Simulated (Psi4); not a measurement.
# C3HP (SMILES C#CC#P) at M06-2X/6-31+G(d,p) (spherical functions, sweep point 5)

Aim: the vertical ionisation energy of C3HP at M06-2X/6-31+G** (spherical functions, sweep point 5), from 2 runs. 

Program for the calculation: Psi4 1.11.

## Step 1: The system as given

The species is C3HP (5 atoms), meant as a singlet with charge 0. SMILES: `C#CC#P`. The coordinates come from a GFN2-xTB relaxation.

Bond lengths: C1–C2 1.212 Å, C2–C3 1.340 Å, C3–P4 1.565 Å, C1–H5 1.049 Å. Angles: C1–C2–C3 179.8°, C2–C3–P4 179.8°, C2–C1–H5 179.1°.

## Step 2: A single-point energy at M06-2X/6-31+G(d,p) (spherical functions, sweep point 5)

File calc.in:

```
memory 1600 mb

molecule molecule1 {
  C      0.33642794     2.07238705    -1.50318265
  C      0.04013778     0.23457170    -0.16899821
  C     -0.29251071    -1.79278317     1.31109199
  P     -0.67096616    -4.15970294     3.04259134
  H      0.58693004     3.64554626    -2.68148358
  units bohr
  symmetry c1
}

set {
  basis                6-31+G**
  reference            rks
  puream               true
  scf_type             pk
  dft_radial_points    99
  dft_spherical_points 590
}

E = energy('m06-2x')
print_variables()
```

Launch:

```bash
$ psi4 -n 1 calc.in calc.out
```

calc.out:

```text
[...]
  Running in c1 symmetry.
[...]
  Nuclear repulsion =  102.654797569829100
[...]
  Multiplicity = 1
[...]
  Nalpha       = 17
  Nbeta        = 17
[...]
    Number of basis functions: 81
[...]
   @RKS iter   1:  -455.69857397166840   -4.38685e-01   9.36081e-03 ADIIS/DIIS
[...]
   @RKS iter   9:  -456.06776164259634   -3.76501e-07   5.31276e-07 DIIS
[...]
    Orbital Energies [Eh]
    ---------------------
    Doubly Occupied:
       1A    -78.051943     2A    -10.599521     3A    -10.583355
       4A    -10.580920     5A     -6.873397     6A     -4.984857
       7A     -4.984857     8A     -4.983789     9A     -0.906136
      10A     -0.812952    11A     -0.696343    12A     -0.608337
      13A     -0.429956    14A     -0.425093    15A     -0.425092
      16A     -0.307988    17A     -0.307986
[...]
  @RKS Final Energy:  -456.06776164259634
   => Energetics <=
    Nuclear Repulsion Energy =            102.6547975698290998
    One-Electron Energy =                -828.8327038494011276
    Two-Electron Energy =                 289.0654970387139429
    DFT Exchange-Correlation Energy =     -18.9553524017383310
    Empirical Dispersion Energy =           0.0000000000000000
    VV10 Nonlocal Energy =                  0.0000000000000000
    Total Energy =                       -456.0677616425963379
[...]
 Multipole Moments:
 ------------------------------------------------------------------------------------
     Multipole            Electronic (a.u.)      Nuclear  (a.u.)        Total (a.u.)
 ------------------------------------------------------------------------------------
 L = 1.  Multiply by 2.5417464519 to convert [e a0] to [Debye]
 Dipole X            :         -0.5781757            0.6204471            0.0422714
 Dipole Y            :         -3.5908264            3.8499056            0.2590792
 Dipole Z            :          2.6276891           -2.8234402           -0.1957511
 Magnitude           :                                                    0.3274559
[...]
```

Wall time 17 s (1 thread of Intel Xeon Platinum 8375C at 2.90GHz (Ice Lake), shared host); peak memory 1 GiB.

## Step 3: The doublet cation at the same level

File job.in:

```
memory 1600 mb

molecule molecule1 {
  1 2
  C      0.33642794     2.07238705    -1.50318265
  C      0.04013778     0.23457170    -0.16899821
  C     -0.29251071    -1.79278317     1.31109199
  P     -0.67096616    -4.15970294     3.04259134
  H      0.58693004     3.64554626    -2.68148358
  units bohr
  symmetry c1
}

set globals {
  basis 6-31+G**
  reference uks
  puream true
  scf_type pk
  dft_radial_points 99
  dft_spherical_points 590
  maxiter 150
}

result, w = energy('m06-2x', return_wfn=True)
```

Launch:

```bash
$ psi4 job.in job.out -n 1
```

job.out:

```text
[...]
  Running in c1 symmetry.
[...]
  Nuclear repulsion =  102.654797569829100
[...]
  Multiplicity = 2
[...]
  Nalpha       = 17
  Nbeta        = 16
[...]
    Number of basis functions: 81
[...]
   @UKS iter   1:  -455.50301471112044   -2.43125e-01   6.85323e-03 DIIS/ADIIS
[...]
   @UKS iter  12:  -455.71387682796563   -5.55427e-08   5.92105e-07 DIIS
[...]
   @S^2 Observed:                7.783078955E-01
[...]
    Orbital Energies [Eh]
    ---------------------
    Alpha Occupied:
       1A    -78.330496     2A    -10.849156     3A    -10.847432
       4A    -10.827031     5A     -7.146469     6A     -5.263288
       7A     -5.255867     8A     -5.255562     9A     -1.156615
      10A     -1.073748    11A     -0.945117    12A     -0.844221
      13A     -0.674236    14A     -0.674169    15A     -0.664161
      16A     -0.567726    17A     -0.552953
    Alpha Virtual:
      18A     -0.291645    19A     -0.279724    20A     -0.134541
      21A     -0.106842    22A     -0.106014    23A     -0.100251
      24A     -0.097291    25A     -0.085622    26A     -0.083539
[...]
  @UKS Final Energy:  -455.71387682796563
   => Energetics <=
    Nuclear Repulsion Energy =            102.6547975698290998
    One-Electron Energy =                -820.2242536541707523
    Two-Electron Energy =                 280.6540088889869935
    DFT Exchange-Correlation Energy =     -18.7984296326109046
    Empirical Dispersion Energy =           0.0000000000000000
    VV10 Nonlocal Energy =                  0.0000000000000000
    Total Energy =                       -455.7138768279656347
[...]
 Multipole Moments:
 ------------------------------------------------------------------------------------
     Multipole            Electronic (a.u.)      Nuclear  (a.u.)        Total (a.u.)
 ------------------------------------------------------------------------------------
 L = 1.  Multiply by 2.5417464519 to convert [e a0] to [Debye]
 Dipole X            :         -0.5285895            0.6204471            0.0918576
 Dipole Y            :         -3.2850217            3.8499056            0.5648838
 Dipole Z            :          2.4049937           -2.8234402           -0.4184465
 Magnitude           :                                                    0.7089634
[...]
```

It took 29 s on 1 thread of Intel Xeon Platinum 8375C at 2.90GHz (Ice Lake), shared host; peak memory 1 GiB.

## Step 4: Outcome

Level: M06-2X/6-31+G** (spherical functions, sweep point 5).

| quantity | value |
| --- | --- |
| singlet C3HP: total energy | -456.06776 Eh |
| singlet C3HP: dipole moment | 0.83 D |
| singlet C3HP: HOMO energy | -8.38 eV |
| singlet C3HP: LUMO energy | -1.46 eV |
| singlet C3HP: HOMO–LUMO gap | 6.92 eV |
| doublet cation: total energy | -455.71388 Eh |
| doublet cation: HOMO energy (highest over α and β) | -14.66 eV |
| doublet cation: LUMO energy (lowest over α and β) | -10.73 eV |
| doublet cation: ⟨S²⟩ | 0.778 |
| vertical ionisation energy (to the doublet cation) | 9.630 eV |

Removing an electron at fixed nuclei costs 9.63 eV (222 kcal/mol). The negative HOMO energy of the first species, 8.38 eV, lies 1.25 eV below that difference.
